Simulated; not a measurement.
Volume per atom of Ge in the β-tin structure (model structure like the known high-pressure phase, but relaxed at zero pressure) at several levels of theory

No measured value is used here.

```
level (code)         value (Å³/atom)
-------------------  ---------------
LDA                   17.92
PBE                   19.29
PBEsol                18.36
PBE-D3(BJ)            18.51
PBE-D4                18.51
rVV10                 20.37
r²SCAN                18.67
```

The program's density-functional and Hartree–Fock values are scalar-relativistic unless marked +SOC, with PAW data made under PBE.

A model structure was made by putting elements into a prototype or built by hand; it is no filed structure, need not be a known phase, and can be a saddle point held by its symmetry.

The program is a quantum-chemistry and plane-wave code.
